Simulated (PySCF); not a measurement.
Geometries of 3 isomers of C4H5F, from PBE0-D3(BJ)/def2-SVP geometry optimisation, gas phase (PySCF 2.14.0). One conformer each, no zero-point energy, no frequencies.

Question: Which is lowest in electronic energy at this level?
A.
```xyz
10
angstrom
C     -1.798   -0.187    0.346
C     -0.653   -0.137   -0.345
C      0.645    0.122    0.260
C      1.814    0.185   -0.385
F      0.607    0.306    1.584
H     -1.810   -0.031    1.427
H     -2.749   -0.385   -0.152
H     -0.644   -0.293   -1.427
H      1.849    0.034   -1.464
H      2.739    0.386    0.156
```
B.
```xyz
10
angstrom
C      2.379   -0.375    0.310
C      1.245   -0.327   -0.110
C     -0.133   -0.254   -0.571
C     -1.059    0.338    0.481
F     -2.340    0.353   -0.001
H      3.390   -0.423    0.669
H     -0.195    0.358   -1.487
H     -0.498   -1.259   -0.839
H     -1.028   -0.264    1.404
H     -0.755    1.369    0.728
```
C.
```xyz
10
angstrom
C      1.613   -0.564    0.250
C      0.381   -0.178   -0.041
C     -0.511    0.803   -0.679
C     -1.057   -0.370    0.106
F     -1.649   -0.132    1.304
H      1.794   -1.438    0.882
H      2.483   -0.017   -0.124
H     -0.588    1.785   -0.197
H     -0.647    0.816   -1.767
H     -1.557   -1.179   -0.440
```

Answer: A. That is `FC(C=C)=C`, 20.4 kcal/mol below the next.

```tsv
SMILES	atoms numbered as above	E (Eh)	relative (kcal/mol)	relative (kJ/mol)	dipole (D)
C=CC(=C)F	[CH2:1]=[CH:2][C:3](=[CH2:4])[F:5]	-254.75945	0.0	0.0	1.29
C=C1C[C@@H]1F	[CH2:1]=[C:2]1[CH2:3][C@@H:4]1[F:5]	-254.72699	20.4	85.2	1.57
C#CCCF	[CH:1]#[C:2][CH2:3][CH2:4][F:5]	-254.72477	21.8	91.1	1.12
```

As drawn, the lowest has a C=C bond outside aromatic rings, which the highest lacks; the highest has a C≡C bond, which the lowest lacks.

Run times: 3 timed runs behind this (PBE0-D3(BJ)/def2-SVP geometry optimisation; inputs of 10 atoms) needed 7.8 to 21 s of wall time each, on one thread of Arm Neoverse V1 (where recorded). Some hosts were shared with other jobs, which can slow a run.
